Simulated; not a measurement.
A calculation on chalcopyrite ZnSnP2 returned lattice constant a 5.816 Å, lattice parameter c 11.658 Å, equilibrium volume per atom 24.64 Å³/atom, bulk modulus 53.8 GPa, band gap 0.28 eV.

**Question.** Which level of theory produced these numbers?
A) revPBE
B) BLYP
C) r²SCAN
D) r²SCAN+rVV10

**Answer.** B, BLYP

The others give: r²SCAN+rVV10 5.630 Å, 11.288 Å, 22.36 Å³/atom, 76.1 GPa, 1.28 eV; r²SCAN 5.650 Å, 11.326 Å, 22.60 Å³/atom, 73.6 GPa, 1.25 eV; revPBE 5.744 Å, 11.513 Å, 23.74 Å³/atom, 60.5 GPa, 0.66 eV.

Unless a cell is named, each level is at its own relaxed cell (BLYP 24.64, r²SCAN 22.60, r²SCAN+rVV10 22.36, revPBE 23.74 Å³/atom).

Spin–orbit coupling is included only where a level's name says +SOC; with heavier elements it mostly lowers gaps and can invert bands. Density-functional gaps are differences of (generalised) Kohn–Sham levels.

Caveats: the relaxation could not lower the start's symmetry, so the cell can be a saddle point above a distorted one (r²SCAN+rVV10, r²SCAN, revPBE, BLYP). The program's density-functional and Hartree–Fock values are scalar-relativistic unless marked +SOC, with PAW data made under PBE.
